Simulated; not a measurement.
`COCCS` → `OCCCS`  (isomerisation)

Computed with an electronic-structure code on PBE0-D4/def2-TZVP structures; ΔE is electronic, products minus reactants. CBS: MP2 limit from def2 TZ/QZ plus the TZ coupled-cluster correction, frozen cores. Functionals use def2-TZVPP. B3LYP here is the variant with VWN-RPA as its local correlation; programs differ in this. One conformer a species, not always the lowest.

```json
{"level": "B3LYP-D4", "ΔE (kJ/mol)": "-27.0"}
{"level": "B3LYP", "ΔE (kJ/mol)": "-27.9"}
{"level": "SCS-MP2/def2-TZVPP", "ΔE (kJ/mol)": "-33.0"}
{"level": "CCSD/def2-TZVPP", "ΔE (kJ/mol)": "-33.4"}
{"level": "CCSD(T)/def2-TZVPP", "ΔE (kJ/mol)": "-33.2"}
{"level": "MP2/def2-QZVPP", "ΔE (kJ/mol)": "-37.5"}
{"level": "HF/CBS(def2)", "ΔE (kJ/mol)": "-27.5"}
{"level": "MP2/CBS(def2)", "ΔE (kJ/mol)": "-38.4"}
```

**Question.** What does CCSD(T)/CBS give? (An estimate is asked.)

**Answer.** The program gave: -35.6 kJ/mol. The listed levels differ from it by 8.6, 7.7, 2.6, 2.2, 2.4, -1.9, 8.1, -2.8 kJ/mol.

Largest T1 diagnostic among the species: 0.010.

In def2-TZVPP, CCSD(T) changes the Hartree–Fock value by −5.9 kJ/mol (the triples alone add +0.2 kJ/mol) and MP2 changes it by −8.7 kJ/mol.

CCSD(T)/CBS has its own doubt, a few kJ/mol and more with outer-core shells, so smaller differences from it don't rank the levels.

Wall-clock times of runs on species here (13 atoms): PBE0-D4/def2-TZVPP single point (2 runs), 2.3 to 2.7 s each; PBE0-D4/def2-TZVP relaxation (2 runs), 18 to 19 s each; MP2/def2-QZVPP single point (2 runs), 21 to 31 s each; CCSD(T)/def2-TZVPP single point (2 runs), 67 s to 3.4 min each. They ran on 4 threads of Arm Neoverse V2 or Intel Xeon 6975P-C. The hosts were shared, so the times are rough. The program was a development build.
